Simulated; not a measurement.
Breaking the F1–H2 bond in HF (multiplicity 1 held). Energies count from the point at 0.925 Å.


R- and RO- levels are restricted; in cc, def2 and unpolarised 6-31G sets they are followed outwards from rest. U- levels take the lowest unrestricted solution at each point, which mixes spins at long bonds. Active spaces are followed from rest. Levels need not reach the same state.

Cores are frozen in the correlated methods.

The values were computed with an electronic-structure code (Gaussian orbitals). Values without a source in brackets are computed.

```csv
level,energy at R = 3.698 Å (kJ/mol)
R-PBE/cc-pVTZ,719.5
R-B3LYP/cc-pVTZ,796.1
U-SCS-MP2/cc-pVTZ,580.1
U-CCSD/cc-pVTZ,565.2
R-CCSDT/cc-pVTZ,574.7
R-CCSDT(Q)/cc-pVTZ,571.0
"CASSCF(8,5)/cc-pVTZ",(withheld)
"FIC-NEVPT4(SD) on CASSCF(8,5)/cc-pVTZ",571.4
"FIC-MRCISD+Q on CASSCF(8,5)/cc-pVTZ",569.0
```

Task: Some entries are withheld; supply them.

Result: 
- CASSCF(8,5)/cc-pVTZ, energy at R = 3.698 Å (kJ/mol): 476.4

Doubts at one or more of the structures used: a restricted determinant that unrestricted orbitals would lower (R-PBE/cc-pVTZ, R-B3LYP/cc-pVTZ, R-CCSDT/cc-pVTZ, R-CCSDT(Q)/cc-pVTZ); a spin-contaminated determinant (U-SCS-MP2/cc-pVTZ, U-CCSD/cc-pVTZ); other coupled-cluster roots lie near (R-CCSDT/cc-pVTZ, R-CCSDT(Q)/cc-pVTZ); T1 above 0.05 (R-CCSDT/cc-pVTZ, R-CCSDT(Q)/cc-pVTZ).

The program is a quantum-chemistry and plane-wave code.
